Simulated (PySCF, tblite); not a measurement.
# COS: protonation, part 2 of 3

tblite 0.8.0 and PySCF 2.14.0. Atoms count from 0.

## 11. Single point (CHOS+, OC#[S+]): M06-2X/def2-TZVP

Geometry: PBE0-D3(BJ)/def2-SVP.

What the job is given:

```
{"job": {"kind": "sp", "xc": "M06-2X", "basis": "def2-TZVP", "grid": 3}, "charge": 1, "multiplicity": 1}
O      0.231969    -0.063386     0.314459
C     -0.899464    -0.049132    -0.159261
S     -2.286533    -0.157455    -0.730956
H      0.724704     0.776390     0.462815
```

Log:

```text
coarse grid: 19152 points
cycle   1  E = -511.6860984020  dE =  1.038e+00  |g| = 5.740e-01  |ddm| = 1.828e+00
cycle   2  E = -511.5850026008  dE =  1.011e-01  |g| = 9.187e-01  |ddm| = 8.188e-01
cycle   3  E = -511.7726597161  dE = -1.877e-01  |g| = 1.245e-01  |ddm| = 5.149e-01
cycle   4  E = -511.7747136983  dE = -2.054e-03  |g| = 7.556e-02  |ddm| = 1.311e-01
cycle   5  E = -511.7759641270  dE = -1.250e-03  |g| = 1.170e-02  |ddm| = 4.620e-02
cycle   6  E = -511.7759891256  dE = -2.500e-05  |g| = 1.798e-03  |ddm| = 8.804e-03
cycle   7  E = -511.7759917487  dE = -2.623e-06  |g| = 6.457e-04  |ddm| = 3.678e-03
final grid: 56888 points
cycle   8  E = -511.7758268860  dE = -4.399e-06  |g| = 2.329e-03  |ddm| = 1.128e-02
cycle   9  E = -511.7758258866  dE =  9.994e-07  |g| = 2.915e-03  |ddm| = 3.503e-03
cycle  10  E = -511.7758278099  dE = -1.923e-06  |g| = 6.747e-04  |ddm| = 2.133e-03
cycle  11  E = -511.7758279324  dE = -1.224e-07  |g| = 1.500e-04  |ddm| = 4.605e-04
cycle  12  E = -511.7758279413  dE = -8.880e-09  |g| = 9.780e-05  |ddm| = 1.544e-04
converged SCF energy = -511.7758279413
```

It took 2.7 s on 1 thread of Arm Neoverse V1, shared host.

## 12. Geometry optimisation with GFN2-xTB

This step treats CHOS+, `O=C=[SH+]`.

What the job is given:

```
{"job": {"kind": "relax", "xc": "GFN2-xTB", "basis": "xTB"}, "charge": 1, "multiplicity": 1}
O     -1.268900     0.109500    -0.017800
C     -0.139600     0.111700    -0.031400
S      1.452100     0.078400     0.000400
H      0.010000    -0.104000    -1.055800
```

Log:

```text
step      E/eV     max force
  0    -254.36350    5.790
  1    -254.44564    7.936
  2    -254.83466    1.883
  3    -254.99482    2.346
  4    -255.22140    3.586
  5    -255.63310    2.466
  6    -256.00234    2.016
  7    -256.30315    1.674
  8    -256.45144    1.247
  9    -256.47968    0.738
 10    -256.49655    0.862
 11    -256.50762    0.703
 12    -256.52050    0.363
 13    -256.52387    0.187
 14    -256.52538    0.077
 15    -256.52543    0.037
 16    -256.52547    0.033
 17    -256.52552    0.041
 18    -256.52553    0.022
 19    -256.52553    0.005
```

Hardware: 1 thread of Arm Neoverse V1, shared host.

Along the way:

```csv
step,energy from step 0 (eV),largest force (eV/Å)
0,0.0000,5.7901
1,-0.0821,7.9359
2,-0.4712,1.8827
3,-0.6313,2.3463
4,-0.8579,3.5862
5,-1.2696,2.4662
6,-1.6388,2.0165
7,-1.9397,1.6739
8,-2.0879,1.2465
9,-2.1162,0.7380
10,-2.1331,0.8616
11,-2.1441,0.7026
12,-2.1570,0.3635
13,-2.1604,0.1871
14,-2.1619,0.0767
15,-2.1619,0.0367
16,-2.1620,0.0325
17,-2.1620,0.0411
18,-2.1620,0.0222
19,-2.1620,0.0055
```

Distances of close pairs at the start and the end, largest changes first:

```csv
bond,before (Å),after (Å),change (Å)
C1–H3,1.057,2.166,+1.109
S2–H3,1.797,1.362,-0.435
C1–S2,1.592,1.616,+0.024
O0–C1,1.129,1.125,-0.004
```

The next job starts from the end point, and lists it.

## 13. Harmonic vibrations with GFN2-xTB

What the job is given:

```
{"job": {"kind": "ir", "xc": "GFN2-xTB", "basis": "xTB"}, "charge": 1, "multiplicity": 1}
O     -1.504097     0.224161     0.503396
C     -0.436538     0.139945     0.157599
S      1.129944     0.040386    -0.226720
H      0.864222    -0.208918    -1.538857
```

Log:

```text
mode    cm-1     km/mol
  1     376.2     21.41
  2     421.2      6.05
  3     779.7      1.22
  4     824.8     19.11
  5    2172.4    217.07
  6    2256.4    547.18
ZPE 40.857  H(298)-E 52.818  G(298)-E -24.135 kJ/mol  S 258.10 J/(mol K)
```

Hardware: 1 thread of Arm Neoverse V1, shared host.

Which atoms move in the most intense modes:

```csv
cm⁻¹,km/mol,atoms
376,21.4,"C1 58 %, O0 20 %, H3 19 %"
421,6.0,"C1 75 %, O0 20 %"
780,1.2,"H3 29 %, O0 29 %, S2 26 %, C1 16 %"
825,19.1,"H3 48 %, S2 24 %, C1 18 %"
2172,217.1,"H3 81 %, C1 11 %"
2256,547.2,"C1 53 %, O0 30 %, H3 16 %"
```

## 14. Geometry optimisation at PBE0-D3(BJ)/def2-SVP

This step treats CHOS+, `O=C=[SH+]`.

What the job is given:

```
{"job": {"xc": "PBE0", "basis": "def2-SVP", "d3": "d3bj", "grid": 1, "kind": "geom"}, "charge": 1, "multiplicity": 1}
O     -1.504097     0.224161     0.503396
C     -0.436538     0.139945     0.157599
S      1.129944     0.040386    -0.226720
H      0.864222    -0.208918    -1.538857
```

Log:

```text
step   0  E = -511.30554099  max force = 0.025420
step   1  E = -511.30636047  max force = 0.002301
step   2  E = -511.30637688  max force = 0.000659
step   3  E = -511.30637689  max force = 0.000247
optimisation converged
```

Wall time 2.2 s (1 thread of Arm Neoverse V1, shared host).

Relaxation path:

```csv
step,energy from step 0 (eV),largest force component (eV/Å)
0,0.0000,1.3071
1,-0.0223,0.1183
2,-0.0227,0.0339
3,-0.0227,0.0127
```

Distances of close pairs at the start and the end, largest changes first:

```csv
bond,before (Å),after (Å),change (Å)
C1–S2,1.616,1.651,+0.035
S2–H3,1.362,1.368,+0.007
O0–C1,1.125,1.124,-0.001
```

The end geometry stands in the next job.

```csv
at the end point,value
point group (found at 0.08 Å tolerance),Cs
"rotational constants (GHz, main isotopes)","276.0, 5.722, 5.605"
```

## 15. Harmonic vibrations (CHOS+, O=C=[SH+]): PBE0-D3(BJ)/def2-SVP

What the job is given:

```
{"job": {"xc": "PBE0", "basis": "def2-SVP", "d3": "d3bj", "grid": 2, "kind": "hessian"}, "charge": 1, "multiplicity": 1}
O     -1.505284     0.166370     0.523031
C     -0.439370     0.114719     0.169053
S      1.158429     0.051450    -0.239894
H      0.839428    -0.140609    -1.556682
```

Log:

```text
coarse grid: 4416 points
cycle   1  E = -511.1307566697  dE =  9.077e-01  |g| = 7.056e-01  |ddm| = 2.358e+00
cycle   2  E = -510.5764764336  dE =  5.543e-01  |g| = 1.844e+00  |ddm| = 1.531e+00
cycle   3  E = -511.2429964028  dE = -6.665e-01  |g| = 1.283e-01  |ddm| = 1.082e+00
cycle   4  E = -511.2463142870  dE = -3.318e-03  |g| = 7.266e-02  |ddm| = 2.057e-01
cycle   5  E = -511.2478514280  dE = -1.537e-03  |g| = 9.829e-03  |ddm| = 8.949e-02
cycle   6  E = -511.2478754871  dE = -2.406e-05  |g| = 1.931e-03  |ddm| = 1.158e-02
cycle   7  E = -511.2478763972  dE = -9.101e-07  |g| = 3.508e-04  |ddm| = 1.733e-03
final grid: 39536 points
cycle   8  E = -511.3063645596  dE =  7.027e-06  |g| = 1.106e-02  |ddm| = 1.870e-02
cycle   9  E = -511.3062763290  dE =  8.823e-05  |g| = 2.441e-02  |ddm| = 1.991e-02
cycle  10  E = -511.3063867824  dE = -1.105e-04  |g| = 1.741e-03  |ddm| = 1.393e-02
cycle  11  E = -511.3063876005  dE = -8.181e-07  |g| = 3.716e-04  |ddm| = 2.258e-03
cycle  12  E = -511.3063876424  dE = -4.189e-08  |g| = 4.291e-05  |ddm| = 4.345e-04
cycle  13  E = -511.3063876429  dE = -4.669e-10  |g| = 1.463e-05  |ddm| = 4.888e-05
cycle  14  E = -511.3063876430  dE = -6.241e-11  |g| = 1.493e-06  |ddm| = 1.336e-05
converged SCF energy = -511.3063876430

mode    cm-1
  1     397.9
  2     463.6
  3     744.1
  4     946.9
  5    2339.6
  6    2598.8
ZPE 44.805  H(298)-E 56.573  G(298)-E -20.142 kJ/mol  S 257.30 J/(mol K)
```

Wall time 8 s (1 thread of Arm Neoverse V1, shared host); peak memory 0.73 GiB.

Zero-point energy 44.80 kJ/mol (xTB gave 40.86).

## 16. Single point (CHOS+, O=C=[SH+]): M06-2X/def2-TZVP

Geometry: PBE0-D3(BJ)/def2-SVP.

What the job is given:

```
{"job": {"kind": "sp", "xc": "M06-2X", "basis": "def2-TZVP", "grid": 3}, "charge": 1, "multiplicity": 1}
O     -1.505284     0.166370     0.523031
C     -0.439370     0.114719     0.169053
S      1.158429     0.051450    -0.239894
H      0.839428    -0.140609    -1.556682
```

Log:

```text
coarse grid: 19152 points
cycle   1  E = -511.6398385607  dE =  9.902e-01  |g| = 7.438e-01  |ddm| = 1.856e+00
cycle   2  E = -511.3886117134  dE =  2.512e-01  |g| = 1.476e+00  |ddm| = 1.026e+00
cycle   3  E = -511.7763833639  dE = -3.878e-01  |g| = 1.133e-01  |ddm| = 5.874e-01
cycle   4  E = -511.7787029715  dE = -2.320e-03  |g| = 5.371e-02  |ddm| = 1.025e-01
cycle   5  E = -511.7793185122  dE = -6.155e-04  |g| = 1.406e-02  |ddm| = 4.634e-02
cycle   6  E = -511.7793659066  dE = -4.739e-05  |g| = 3.072e-03  |ddm| = 1.106e-02
cycle   7  E = -511.7793689651  dE = -3.058e-06  |g| = 5.454e-04  |ddm| = 2.906e-03
final grid: 56888 points
cycle   8  E = -511.7791432343  dE = -3.277e-06  |g| = 1.787e-03  |ddm| = 6.716e-03
cycle   9  E = -511.7791429534  dE =  2.809e-07  |g| = 2.114e-03  |ddm| = 1.755e-03
cycle  10  E = -511.7791436406  dE = -6.872e-07  |g| = 5.305e-04  |ddm| = 9.966e-04
cycle  11  E = -511.7791436897  dE = -4.908e-08  |g| = 1.071e-04  |ddm| = 3.056e-04
cycle  12  E = -511.7791436926  dE = -2.935e-09  |g| = 4.389e-05  |ddm| = 9.838e-05
converged SCF energy = -511.7791436926
```

Wall time 2.7 s (1 thread of Arm Neoverse V1, shared host).

## 17. Protonation: M06-2X/def2-TZVP

This step combines the energies above: geometries from PBE0-D3(BJ)/def2-SVP, zero-point and thermal terms from PBE0-D3(BJ)/def2-SVP.

What the job is given:

```
{"job": {"kind": "pa", "geom": {"xc": "PBE0", "basis": "def2-SVP", "d3": "d3bj", "grid": 1}, "hess": 1, "level": {"xc": "M06-2X", "basis": "def2-TZVP", "grid": 3}}, "charge": 0, "multiplicity": 1}
O     -1.285176     0.115596    -0.012499
C     -0.128888     0.103038    -0.008365
S      1.434642     0.086036    -0.002770
```

Output (the driver's rows laid out field by field):

```text
protonation site by site, M06-2X/def2-TZVP // PBE0-D3(BJ)/def2-SVP

row 1
  formula                 CHOS
  charge                  1
  multiplicity            1
  smiles                  OC#[S+]
  kept                    yes
  pieces                  1
  point_group             Cs
  atom                    0
  element                 O
  electronic              621.1
  enthalpy                600.17
  free_energy             573.69
  share_gas               0.001724

row 2
  formula                 CHOS
  charge                  1
  multiplicity            1
  smiles                  O=C=[SH+]
  kept                    yes
  pieces                  1
  point_group             Cs
  atom                    2
  element                 S
  electronic              629.8
  enthalpy                614.22
  free_energy             589.46
  share_gas               0.9983
```

It took 37 s on 1 thread of Arm Neoverse V1, shared host.

Energy given off on adding a proton (kJ/mol, gas phase, 298 K for the thermal columns):

```csv
site,product,electronic,enthalpy,free energy
O0,OC#[S+],621.1,600.2,573.7
S2,O=C=[SH+],629.8,614.2,589.5
```

## 18. Single point (COS): wavefunction

Geometry: PBE0-D3(BJ)/def2-SVP.

What the job is given:

```
{"job": {"kind": "sp", "xc": "CCSD(T)", "basis": "ma-def2-TZVP", "grid": 2}, "charge": 0, "multiplicity": 1}
O     -1.285176     0.115596    -0.012499
C     -0.128888     0.103038    -0.008365
S      1.434642     0.086036    -0.002770
```

Method: wavefunction single point, frozen core, gas phase.

Log:

```text
final grid: 34168 points
cycle   1  E = -510.2377935688  dE =  6.028e-01  |g| = 6.660e-01  |ddm| = 1.539e+00
cycle   2  E = -510.2803013575  dE = -4.251e-02  |g| = 5.634e-01  |ddm| = 5.905e-01
cycle   3  E = -510.3391872909  dE = -5.889e-02  |g| = 4.708e-02  |ddm| = 2.707e-01
cycle   4  E = -510.3397828310  dE = -5.955e-04  |g| = 2.453e-02  |ddm| = 5.022e-02
cycle   5  E = -510.3399359199  dE = -1.531e-04  |g| = 5.351e-03  |ddm| = 2.173e-02
cycle   6  E = -510.3399483888  dE = -1.247e-05  |g| = 2.034e-03  |ddm| = 6.191e-03
cycle   7  E = -510.3399504781  dE = -2.089e-06  |g| = 6.034e-04  |ddm| = 3.468e-03
cycle   8  E = -510.3399507308  dE = -2.527e-07  |g| = 1.263e-04  |ddm| = 1.522e-03
cycle   9  E = -510.3399507421  dE = -1.129e-08  |g| = 2.238e-05  |ddm| = 3.330e-04
cycle  10  E = -510.3399507424  dE = -2.603e-10  |g| = 5.634e-06  |ddm| = 5.126e-05
converged SCF energy = -510.3399507424
E(HF, exact integrals) = -510.3400619353
E(MP2) = -510.8821034703
E(CCSD) = -510.8859264203
E(CCSD(T)) = -510.9170286994
T1 diagnostic = 0.0191
```

Run time: 36 s. Hardware: 1 thread of Arm Neoverse V1, shared host; peak memory 0.9 GiB.

## 19. Single point (CHOS+, OC#[S+]): wavefunction

Geometry: PBE0-D3(BJ)/def2-SVP.

What the job is given:

```
{"job": {"kind": "sp", "xc": "CCSD(T)", "basis": "ma-def2-TZVP", "grid": 2}, "charge": 1, "multiplicity": 1}
O      0.231969    -0.063386     0.314459
C     -0.899464    -0.049132    -0.159261
S     -2.286533    -0.157455    -0.730956
H      0.724704     0.776390     0.462815
```

With the program's defaults for keys left out, this is: wavefunction single point, frozen core, gas phase.

Log:

```text
final grid: 39536 points
cycle   1  E = -510.4384196095  dE =  1.136e+00  |g| = 6.840e-01  |ddm| = 1.619e+00
cycle   2  E = -510.5014165822  dE = -6.300e-02  |g| = 5.733e-01  |ddm| = 7.056e-01
cycle   3  E = -510.5767382335  dE = -7.532e-02  |g| = 6.619e-02  |ddm| = 3.680e-01
cycle   4  E = -510.5779852035  dE = -1.247e-03  |g| = 2.493e-02  |ddm| = 9.913e-02
cycle   5  E = -510.5781722528  dE = -1.870e-04  |g| = 8.719e-03  |ddm| = 2.684e-02
cycle   6  E = -510.5782093707  dE = -3.712e-05  |g| = 4.164e-03  |ddm| = 8.696e-03
cycle   7  E = -510.5782292445  dE = -1.987e-05  |g| = 1.971e-03  |ddm| = 8.116e-03
cycle   8  E = -510.5782371628  dE = -7.918e-06  |g| = 8.333e-04  |ddm| = 5.752e-03
cycle   9  E = -510.5782388637  dE = -1.701e-06  |g| = 3.240e-04  |ddm| = 3.127e-03
cycle  10  E = -510.5782390311  dE = -1.674e-07  |g| = 6.726e-05  |ddm| = 1.109e-03
cycle  11  E = -510.5782390355  dE = -4.458e-09  |g| = 9.301e-06  |ddm| = 1.936e-04
converged SCF energy = -510.5782390355
E(HF, exact integrals) = -510.5783372559
E(MP2) = -511.1159033815
E(CCSD) = -511.1248229678
E(CCSD(T)) = -511.1546953061
T1 diagnostic = 0.0177
```

Run time: 43 s. Hardware: 1 thread of Arm Neoverse V1, shared host; peak memory 1.1 GiB.

## 20. Single point (CHOS+, O=C=[SH+]): wavefunction

Geometry: PBE0-D3(BJ)/def2-SVP.

What the job is given:

```
{"job": {"kind": "sp", "xc": "CCSD(T)", "basis": "ma-def2-TZVP", "grid": 2}, "charge": 1, "multiplicity": 1}
O     -1.505284     0.166370     0.523031
C     -0.439370     0.114719     0.169053
S      1.158429     0.051450    -0.239894
H      0.839428    -0.140609    -1.556682
```

Method: wavefunction single point, frozen core, gas phase.

Log:

```text
final grid: 39536 points
cycle   1  E = -510.4176501348  dE =  1.033e+00  |g| = 7.894e-01  |ddm| = 1.634e+00
cycle   2  E = -510.4996108935  dE = -8.196e-02  |g| = 7.016e-01  |ddm| = 7.604e-01
cycle   3  E = -510.5873172519  dE = -8.771e-02  |g| = 9.190e-02  |ddm| = 3.352e-01
cycle   4  E = -510.5894553928  dE = -2.138e-03  |g| = 3.061e-02  |ddm| = 7.585e-02
cycle   5  E = -510.5898649264  dE = -4.095e-04  |g| = 9.374e-03  |ddm| = 3.402e-02
cycle   6  E = -510.5899212559  dE = -5.633e-05  |g| = 4.133e-03  |ddm| = 1.300e-02
cycle   7  E = -510.5899324389  dE = -1.118e-05  |g| = 1.401e-03  |ddm| = 6.242e-03
cycle   8  E = -510.5899343119  dE = -1.873e-06  |g| = 5.554e-04  |ddm| = 2.396e-03
cycle   9  E = -510.5899347222  dE = -4.103e-07  |g| = 2.058e-04  |ddm| = 1.038e-03
cycle  10  E = -510.5899347809  dE = -5.863e-08  |g| = 4.709e-05  |ddm| = 5.013e-04
cycle  11  E = -510.5899347831  dE = -2.236e-09  |g| = 1.459e-05  |ddm| = 1.093e-04
converged SCF energy = -510.5899347831
E(HF, exact integrals) = -510.5900566333
E(MP2) = -511.1204676541
E(CCSD) = -511.1331900922
E(CCSD(T)) = -511.1612691249
T1 diagnostic = 0.0180
```

Run time: 46 s. Hardware: 1 thread of Arm Neoverse V1, shared host; peak memory 1.1 GiB.

(Part 2 of 3 ends here.)
